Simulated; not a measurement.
# AlBH₂ (triplet): inputs that go wrong at distance Al2–H4 = 1.967 Å

3 inputs are run for AlBH₂ (triplet) as typed; the log has to tell whether the result can be used and what must change.

The runs use an electronic-structure code, Gaussian basis; the settings change from run to run.

29 further runs of the same task are left out: 2 for a mislabelled method, 21 that didn't finish, 6 set aside as unsound or not needed.

**1. What is computed**

The geometry derives from a PBE0/def2-TZVP stationary point (not a proven minimum). One bond is set to the value named and the two fragments are kept rigid.

4 atoms, charge 0, spin multiplicity 3.

Atoms are counted from 1 here; the program's logs count them from 0.

Bond lengths: B1–Al2 2.079 Å, Al2–H3 1.585 Å, Al2–H4 1.967 Å. Angles: B1–Al2–H3 117.0°, B1–Al2–H4 117.0°, H3–Al2–H4 125.9°.

**2. Input 1**

File in.yaml:

```yaml
crystal:
  periodic: [false, false, false]
  atoms:
    - {symbol: B, position_ang: [0.000000, -0.008623, 1.555522]}
    - {symbol: Al, position_ang: [0.000000, -0.008623, -0.523806]}
    - {symbol: H, position_ang: [0.000000, -1.419950, -1.244313]}
    - {symbol: H, position_ang: [0.000000, 1.743283, -1.418185]}
basis:
  gaussian: {orbitals: "6-31G*"}
magnetization: {spin_polarized: false, initial_magnetization: 2}
correlation: {method: sc_nevpt2, electrons: valence, active_space: {window: {electrons: 4, orbitals: 4}, states: [{multiplicity: 3, weights: [1, 1]}], root: 5}}
```

Run with:

```sh
> dft run in.yaml --threads 1 --pin off --events-out ev --progress --plain --max-ram 2393MiB
```

Log:

```text
Error: the active space averages no state 5, counted from zero
```

Run time: 0.03 s. Hardware: 1 thread of Arm Neoverse V1, shared host.

Diagnosis: The run was refused. The root asked for lies beyond the states averaged. Cure: average more states or name a lower root.

**3. Input 2**

File in.yaml:

```yaml
crystal:
  periodic: [false, false, false]
  atoms:
    - {symbol: B, position_ang: [0.000000, -0.008623, 1.555522]}
    - {symbol: Al, position_ang: [0.000000, -0.008623, -0.523806]}
    - {symbol: H, position_ang: [0.000000, -1.419950, -1.244313]}
    - {symbol: H, position_ang: [0.000000, 1.743283, -1.418185]}
basis:
  gaussian: {orbitals: 6-31G}
correlation: {method: fic_mrcisd_q, electrons: outside_noble_gas, active_space: {window: {electrons: 4, orbitals: 4}}}
magnetization: {spin_polarized: true, initial_magnetization: 2}
```

The command is unchanged.

Log:

```text
Error: invalid value for `correlation.active_space`: it starts from restricted Hartree–Fock orbitals; set hamiltonian.xc: hf without magnetization.spin_polarized
```

It took 0.03 s on 1 thread of Arm Neoverse V1, shared host.

What is wrong: The run was refused. An active space is asked on unrestricted orbitals. Fix: drop spin_polarized: true.

**4. Input 3**

File in.yaml:

```yaml
crystal:
  periodic: [false, false, false]
  atoms:
    - {symbol: B, position_ang: [0.000000, -0.008623, 1.555522]}
    - {symbol: Al, position_ang: [0.000000, -0.008623, -0.523806]}
    - {symbol: H, position_ang: [0.000000, -1.419950, -1.244313]}
    - {symbol: H, position_ang: [0.000000, 1.743283, -1.418185]}
basis:
  gaussian: {orbitals: "6-31G*", point_charges: [{charge: -0.50, position_ang: [3.563, 0.409, 0.173]}]}
magnetization: {spin_polarized: false, initial_magnetization: 2}
correlation: {method: sc_nevpt2, electrons: outside_noble_gas}
scf: {lower_state_search: off}
```

Same command.

Log:

```text
Error: this correlation method needs an active space: name one as the reference
```

Run time: 0.03 s. Hardware: 1 thread of Arm Neoverse V1, shared host.

**Diagnosis.** The run was refused. This method needs an active space and has none. To mend it, add an active_space block.

**5. Summary**

```csv
input,level,ended,cause,time
1,"NEVPT2(4,4)/6-31G*",refused,the root asked for lies beyond the states averaged,0.03 s
2,"MRCISD+Q(4,4)/6-31G",refused,an active space is asked on unrestricted orbitals,0.03 s
3,'sc_nevpt2'/6-31G*,refused,this method needs an active space and has none,0.03 s
```

3 refused.
